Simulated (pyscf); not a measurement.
`[OH][Zn][Cl]` + `[SH2]` → `[SH][O][Zn][Cl]` + `[H][H]`, a four-centre exchange (singlet surface; H–O, H–S broken, O–S, H–H formed). Single points on ωB97X-D3(BJ)/def2-SVP structures (PySCF, gas phase). Energies in kJ/mol from the separated reactants.

Small-basis levels: PySCF, no dispersion term, spherical d functions. 

Task: Quick HF/3-21G single points give ΔE‡ = 539.7 kJ/mol and ΔE = +145.1 kJ/mol. What does ωB97M-D3(BJ)/def2-TZVP give, and how far is the quick result from it?

Result: ωB97M-D3(BJ)/def2-TZVP gives ΔE‡ = 363.9 kJ/mol and ΔE = +151.7 kJ/mol. HF/3-21G lies 175.9 kJ/mol over it in the barrier and 6.6 kJ/mol under it in the reaction energy, so on this step it does not hold to within 12.6 kJ/mol. ωB97M-D3(BJ)/def2-TZVP has limits of its own. On the reactant side the descent ends in an adduct with a S–Zn contact (not fully relaxed), 43.5 kJ/mol under the separated species and 405.8 kJ/mol under the saddle at ωB97X-D3(BJ)/def2-TZVP. The same reactants have a lower exit, to H₂O + HS–Zn–Cl (barrier -17.3 kJ/mol at ωB97M-D3(BJ)/def2-TZVP, against +363.9 kJ/mol here). This is the saddle that the search found; another between the same sides may lie lower. In the def2 sets elements up to Kr have no core potential.
